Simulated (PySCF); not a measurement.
Level of theory: PySCF with PBE-D3(BJ)/def2-TZVP // B3LYP-D3(BJ)/def2-TZVP. Gas-phase values, no solvent. One relaxed conformer stands for a flexible species; it need not be the lowest. Delta-SCF ions had no search for a lower state. 

Reference species (SMILES): `C=CC=C` (C–C–C–C torsion 180°) (neutral, multiplicity 1).

| Property | Value |
|---|---|
| HOMO | -5.84 eV |
| HOMO–LUMO gap | 4.02 eV |
| vertical ionisation energy (Delta-SCF) | 8.91 eV |

After one change: the HOMO drops by 0.08 eV; the HOMO–LUMO gap rises by 2.56 eV; the vertical ionisation energy (Delta-SCF) increases by 0.43 eV.

Q: Which change was made? The new species is one of these.
A) `C=C=CC`
B) `C1=CCC1`
C) `C#CCC`
D) `CC#CC`

A: D, `CC#CC`
